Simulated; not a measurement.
# Surface energy of the (100) face of diamond-structure Si at several levels of theory

No measured value is used here.

| level (code) | value (J/m²) |
|---|---|
| LDA | 2.38 |
| PBE | 2.15 |
| PBEsol | 2.29 |
| r²SCAN | 2.42 |
| HSE06 | 2.52 |

Computed faces are unreconstructed. Values are at the level's own relaxed cell; HSE06 at the r²SCAN cell. The HSE06 slab has 8 atomic layers and the others 12, so part of the small difference between HSE06 and r²SCAN may come from slab thickness. The program's density-functional and Hartree–Fock values are scalar-relativistic unless marked +SOC, with PAW data made under PBE.

The program is a first-principles code.
